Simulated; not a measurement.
**Al2H4: test of scalar relativity in Python**

The task is a test of scalar relativity, for Al2H4. SMILES: [AlH2][AlH2].

All numbers are computed with an electronic-structure code through its Python package. The levels of theory stand in the script.

### 1 The system

Bond lengths: Al1–Al2 2.496 Å, Al1–H3 1.655 Å, Al1–H4 1.573 Å, Al2–H5 1.609 Å, Al2–H6 1.610 Å. Angles: Al1–Al2–H5 118.6°, Al1–Al2–H6 121.5°, H5–Al2–H6 119.9°, Al2–Al1–H3 117.9°, Al2–Al1–H4 119.1°, H3–Al1–H4 122.8°.

al2h4.xyz, read by the script:

```xyz
6

Al   -0.61590   -1.10180   -0.10090
Al    0.64540    1.04170    0.10490
H    -2.11310   -1.19070    0.59960
H    -0.01700   -2.25930   -0.98260
H     2.06710    1.17270   -0.63800
H     0.07560    2.27350    0.97070
```

### 2 The code

Contents of al2h4_x2c.py:

```python
'''Scalar relativity in Al2H4.'''

import dft
import numpy as np

FUNCTIONAL = 'pbe'

system = dft.Crystal.molecule_from_extxyz('al2h4.xyz')

model = system.calculation().functional(FUNCTIONAL).forces()
# a set contracted for a scalar-relativistic Hamiltonian goes with the relativistic run
sets = {'none': 'cc-pVTZ', 'scalar': 'cc-pVTZ-DK'}
found = {kind: model.basis(gaussian=basis).pseudopotentials(relativity=kind).run().report for kind, basis in sets.items()}
for kind, each in found.items():
    dipole = 4.803205 * np.linalg.norm(each['charge_distribution']['dipole_moment_e_ang'])
    print(f'{kind:7s} E = {each["free_energy_ev"]:.4f} eV  dipole {dipole:.3f} D  largest force component {np.abs(each["forces_ev_ang"]).max():.4f} eV/A')
print(f'relativity lowers the total energy by {found["none"]["free_energy_ev"] - found["scalar"]["free_energy_ev"]:.3f} eV')
```

### 3 What the engine is handed

The engine receives this input (first run):

```yaml
crystal:
  periodic: [false, false, false]
  atoms:
    - { symbol: Al, position_ang: [-0.6159, -1.1018, -0.1009] }
    - { symbol: Al, position_ang: [0.6454, 1.0417, 0.1049] }
    - { symbol: H, position_ang: [-2.1131, -1.1907, 0.5996] }
    - { symbol: H, position_ang: [-0.017, -2.2593, -0.9826] }
    - { symbol: H, position_ang: [2.0671, 1.1727, -0.638] }
    - { symbol: H, position_ang: [0.0756, 2.2735, 0.9707] }
basis:
  gaussian:
    orbitals: cc-pVTZ
hamiltonian:
  xc: pbe
  pseudopotentials:
    relativity: none
output:
  forces: true
```

### 4 The run

Command:

```
$ python al2h4_x2c.py
```

Log:

```text
none    E = -13250.0260 eV  dipole 0.218 D  largest force component 1.0204 eV/A
scalar  E = -13274.0214 eV  dipole 0.218 D  largest force component 1.0157 eV/A
relativity lowers the total energy by 23.995 eV
```

Wall time 5.3 s (1 thread of Arm Neoverse V1, shared host); peak memory 0.2 GiB.

### 5 Inputs of later runs

The engine's inputs for the other runs:

Run 2, against run 1:

```diff
@@ -12 +12 @@
-    orbitals: cc-pVTZ
+    orbitals: cc-pVTZ-DK
@@ -16 +16 @@
-    relativity: none
+    relativity: scalar
```

### 6 The runs side by side

The 2 runs, in the order started:

| run | basis | relativity | energy (eV) | SCF cycles | CPU time (s) |
| --- | --- | --- | --- | --- | --- |
| 1 | cc-pVTZ | none | -13250.0260 | 17 | 2.3 |
| 2 | cc-pVTZ-DK | scalar | -13274.0214 | 17 | 2.4 |

### 7 Outcome

| quantity | value |
| --- | --- |
| relativistic lowering of the total energy | 23.995 eV |
| runs compared | 2 |

In words: The total moves by -24.0 eV, nearly all in the cores, and the dipole stays at 0.22 D. The geometry is a force-field or estimated start, not a minimum of this method. The basis set changes with the Hamiltonian (a set recontracted for scalar relativity), and most of the change in the total lies in the cores.
